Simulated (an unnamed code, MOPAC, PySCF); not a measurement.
Quantity: vertical ionisation energy (energy after one electron is removed minus that of the parent at the parent's geometry), in eV, for 12 gas-phase cases. Each level is set beside frozen-core CCSD(T)/cc-pVTZ (unnamed code) at the same geometry; that level has limits of its own, so these are differences and not errors against nature. The cases were drawn at random from main-group species without core potentials whose T1 diagnostic is under 0.02 (0.04 for open shells) and whose DFT solution showed no instability where it was tested. HF, MP2 and DFT values come from PySCF or the unnamed code, semi-empirical ones (minus the HOMO energy only) from MOPAC.

```
case                                      reference level  PBE-D3(BJ)/def2-TZVP
----------------------------------------  ---------------  --------------------
`BCF`                                               11.94                 11.29
`BB(O)O`                                            10.77                 10.18
`C/C=C/[SiH3]`                                       9.82                  9.36
`BO`                                                12.06                 11.45
`ClB(Cl)Br`                                         11.08                 10.38
`[H]/B=C/OB`                                         8.87                  8.79
`[SiH3]B([SiH3])Cl`                                  9.53                  9.09
`OB([SiH3])[SiH3]` (H–O–B–Si torsion 0°)             9.36                  8.98
`C=C(C)[SiH3]`                                       9.89                  9.50
`C=[SiH]O` (C–Si–O–H torsion 0°)                     8.37                  8.40
`C[C@@H]1CO1`                                       10.30                 10.02
`C=C=O`                                              9.65                  9.71
```

```tsv
level	cases	mean signed difference	mean absolute difference	largest
B3LYP-D3(BJ)/def2-TZVP	9	-0.123	0.162	-0.316
M06-2X/def2-TZVP	4	+0.031	0.061	+0.121
PBE-D3(BJ)/def2-TZVP	12	-0.375	0.390	-0.70
frozen-core MP2/cc-pVTZ	12	+0.107	0.111	+0.419
B3LYP/6-31G*	12	-0.308	0.308	-0.51
PBE/6-31G*	12	-0.53	0.53	-0.94
SVWN5/6-31G*	12	-0.370	0.407	-0.80
minus the HOMO energy of AM1	12	-0.013	0.382	+0.99
minus the HOMO energy of B3LYP-D3(BJ)/def2-TZVP	9	-2.75	2.75	-3.37
minus the HOMO energy of B3LYP/6-31G*	12	-2.96	2.96	-3.64
minus the HOMO energy of HF/3-21G	12	+0.45	0.49	+1.34
minus the HOMO energy of HF/6-31G*	12	+0.433	0.53	+1.41
minus the HOMO energy of HF/STO-3G	12	-1.72	1.72	-2.99
minus the HOMO energy of M06-2X/def2-TZVP	4	-1.30	1.30	-1.78
minus the HOMO energy of PBE-D3(BJ)/def2-TZVP	12	-3.75	3.75	-4.70
minus the HOMO energy of PM3	12	+0.074	0.46	+1.26
minus the HOMO energy of PM6	12	-0.373	0.45	-1.17
minus the HOMO energy of PM7	12	+0.041	0.45	+1.04
minus the HOMO energy of SVWN5/6-31G*	12	-3.96	3.96	-5.01
HF/6-31G*	12	-0.85	0.85	-1.57
HF/cc-pVTZ	12	-0.96	0.96	-1.54
```

PBE-D3(BJ)/def2-TZVP lies farthest off for `ClB(Cl)Br` (-0.70 eV); `BCF` (-0.65 eV); `BO` (-0.61 eV). It lies closest for `C=[SiH]O` (C–Si–O–H torsion 0°) (+0.029 eV); `C=C=O` (+0.062 eV); `[H]/B=C/OB` (-0.075 eV).
